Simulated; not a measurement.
ClNa, charge -1, doublet, at the geometry of the source list (a state made from the parent by changing its charge; the spin is typed, not shown lowest) (a gas-phase anion, which may not be bound at this level); the program with PBE0/cc-pVTZ.

Here is a job for the program.
Input:
```yaml
crystal:
  periodic: [false, false, false]
  atoms:
    - {symbol: Na, position_ang: [-0.68920000, -0.60870000, -0.64730000]}
    - {symbol: Cl, position_ang: [0.68920000, 0.60870000, 0.64730000]}
basis:
  gaussian:
    orbitals: cc-pVTZ
hamiltonian:
  xc: pbe0
total_charge: -1
magnetization: {spin_polarized: true, initial_magnetization: 1}
```

Problem. What does the program print? Leave out banner, timings and long lists.

Solution. 
```
Functional definition: PBE0
566 factors; their error is unknown
mean field evaluation 1: about -16931.7348 eV, gradient 2.2e1 eV
mean field evaluation 2: about -16932.3724 eV, gradient 2.4e1 eV
mean field evaluation 4: about -16935.0302 eV, gradient 3.7e-1 eV
mean field evaluation 8: about -16935.1374 eV, gradient 1.8e-1 eV
mean field evaluation 16: about -16935.1375 eV, gradient 1.6e-5 eV
mean field evaluation 32: about -16934.5442 eV, gradient 2.5e0 eV
mean field -16935.13751620 eV, -622.3548246720 hartree, gradient 1.6e-5 eV, S^2 0.750098; 4 other end points of the search recorded, 0 dependent functions left out
reference -16935.13755894 eV, -622.3548262426 hartree; 15, 14 occupied and 53, 54 virtual orbitals, 566 factors
Total energy: -16935.13755894 eV, -622.3548262426 hartree
```
